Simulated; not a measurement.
in.yaml

```yaml
crystal:
  periodic: [false, false, false]
  atoms:
    - {symbol: C, position_ang: [-0.021381, -1.345521, -0.081629]}
    - {symbol: Ge, position_ang: [-0.022214, 0.069505, 1.265697]}
    - {symbol: Ge, position_ang: [0.025750, 0.152971, -1.252200]}
basis:
  gaussian: {orbitals: STO-3G}
magnetization: {spin_polarized: false, initial_magnetization: 2}
correlation: {method: fic_mrcisd_q_relaxed, electrons: valence, active_space: {window: {electrons: 4, orbitals: 6}, states: [{multiplicity: 3, weights: [1, 0.5]}, {multiplicity: 5, weights: [1]}]}}
```

```sh
$ dft run in.yaml --threads 1 --pin off --events-out ev --progress --plain --max-ram 2393MiB
```

Problem. Roughly how long does this take on 1 thread of Intel Xeon Platinum 8259CL, shared host, and how much host memory?

Solution. 31 s wall and 0.21 GiB.

```
558 factors; integrals over basis functions are off by at most 3.5e-8 eV
mean field evaluation 1: about -112672.3880 eV, gradient 9.1e0 eV
mean field evaluation 2: about -112672.4197 eV, gradient 9.0e0 eV
mean field evaluation 4: about -112673.0385 eV, gradient 1.8e0 eV
mean field evaluation 8: about -112673.3585 eV, gradient 4.6e-1 eV
mean field evaluation 16: about -112673.6335 eV, gradient 6.4e-1 eV
mean field evaluation 32: about -112669.5186 eV, gradient 1.7e1 eV
mean field evaluation 64: about -112673.4724 eV, gradient 4.9e0 eV
mean field evaluation 96: about -112668.4581 eV, gradient 2.1e1 eV
mean field evaluation 128: about -112672.4613 eV, gradient 2.5e0 eV
mean field evaluation 160: about -112673.6421 eV, gradient 2.1e-1 eV
...
mean field -112673.83111378 eV, -4140.6869203657 hartree, gradient 1.8e-6 eV, S^2 2.000000; 17 other end points of the search recorded, 0 dependent functions left out
reference -112673.83111378 eV, -4140.6869203657 hartree; 36, 34 occupied and 5, 7 virtual orbitals, 558 factors
state -112675.10738718 eV, -4140.7338225481 hartree
state -112674.56049889 eV, -4140.7137247742 hartree
...
state -112675.10738718 eV, -4140.7338225481 hartree; corrected -112678.55469170 eV, -4140.8605086526 hartree
...
state -112674.56049889 eV, -4140.7137247742 hartree; corrected -112677.72714008 eV, -4140.8300966915 hartree
state -112672.26524502 eV, -4140.6293757500 hartree
...
contracted CI cycle   8: correlation -2.59372934 eV, -0.0953177951 hartree, residual 8.56e-2 eV
contracted CI cycle   9: correlation -2.59411239 eV, -0.0953318721 hartree, residual 5.92e-2 eV
contracted CI cycle  10: correlation -2.59428769 eV, -0.0953383143 hartree, residual 3.74e-2 eV
contracted CI cycle  11: correlation -2.59437029 eV, -0.0953413498 hartree, residual 3.16e-2 eV
contracted CI cycle  12: correlation -2.59443533 eV, -0.0953437397 hartree, residual 2.62e-2 eV
contracted CI cycle  13: correlation -2.59448431 eV, -0.0953455398 hartree, residual 2.16e-2 eV
contracted CI cycle  14: correlation -2.59450122 eV, -0.0953461612 hartree, residual 1.21e-2 eV
contracted CI cycle  15: correlation -2.59450601 eV, -0.0953463372 hartree, residual 6.46e-3 eV
contracted CI cycle  16: correlation -2.59450726 eV, -0.0953463833 hartree, residual 3.71e-3 eV
contracted CI cycle  17: correlation -2.59450781 eV, -0.0953464033 hartree, residual 2.00e-3 eV
state -112672.26524502 eV, -4140.6293757500 hartree; corrected -112675.28154182 eV, -4140.7402226129 hartree
Total energy: -112677.07992143 eV, -4140.8063118445 hartree
```

The total printed last is the weighted mean of the 3 states, 1.475 eV above the lowest of them, and is no single state's energy.
